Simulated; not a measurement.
## Other spins and charges of BSi⁺, triplet at one geometry

Geometry (PBE0/def2-TZVP stationary point for this spin):

```xyz
2

Si    0.0000    0.0000    0.0000
B     0.0000    0.0000    2.0949
```

Basis cc-pVTZ. Correlated methods freeze the noble-gas cores. R marks a restricted (for open shells ROHF) determinant, U an unrestricted one. Active spaces: valence = (6e, 8o) chosen from the atoms' valence shells.

Gaps are energies of the second state less the first, at fixed atoms, for a selection of the levels run; each method lands on the state that its own search finds for that charge and spin.

For open shells CISD is restricted-active-space CI with the open shells as a complete middle space. The determinant of the BSi⁺ singlet fills πx and πy unequally, so it is a mixture of Σ and Δ, which weighs on every level built on one determinant.

Singlet less triplet: 0.555 eV at full CI (triplet B2, singlet B1, in C2v).

By full CI's occupations no single determinant describes the singlet well.

```json
{"level": "CASSCF (valence space)", "gap (eV)": "0.572", "error (meV)": "17"}
{"level": "NEVPT2 (valence space)", "gap (eV)": "0.572", "error (meV)": "17"}
{"level": "MRCISD (valence space)", "gap (eV)": "0.541", "error (meV)": "-14"}
{"level": "MRCISD+Q (valence space)", "gap (eV)": "0.536", "error (meV)": "-19"}
```

For one of the two states the restricted determinant has another symmetry than the lowest full-CI state, so methods that keep it describe a higher state and are left out.

Quintet less triplet: 1.871 eV at UCCSDT(Q).

Large singles or doubles amplitudes warn of static correlation in the BSi⁺ quintet.

| level | gap (eV) | error (meV) |
| --- | --- | --- |
| RMP2 | 1.732 | -139 |
| CISD | 1.755 | -116 |
| UCCSD | 1.946 | 75 |
| RCCSD(T) | 1.888 | 17 |
| BCCD(T) | 1.889 | 18 |
| UCCSDT | 1.883 | 12 |
| RCCSDT(Q) | 1.874 | 3 |
| NEVPT2 (valence space) | 1.773 | -98 |
| MRCISD (valence space) | 1.803 | -68 |
| MRCISD+Q (valence space) | 1.835 | -36 |

The reference is named with each gap: full CI where it ran, else the highest cluster level, uncertain by about the last step of the series. The frozen core follows each run's orbitals, which can shift R against U totals by a few meV.

Time and hardware: 57 timed runs behind this (inputs of 2 atoms; 1 unconverged or failed) lasted 1 s to 6.5 min of wall time each (median 7 s), on 1 to 2 threads of AMD EPYC 7R13, plus one NVIDIA H100 GPU for 13 of the runs. For example: PBE0/cc-pVTZ (4 runs), 1.4 to 6.5 s each on one thread; BCCD(T)/cc-pVTZ (3 runs), 4.9 to 11 s each on one thread; CCSD(T)/cc-pVTZ (6 runs), 3.4 to 27 s each on one thread; CCSDTQ/cc-pVTZ, 43 s on one NVIDIA H100 GPU, with 2 threads. This isn't a like-for-like benchmark. The hosts and some GPUs were shared with other jobs. The program was a development build.
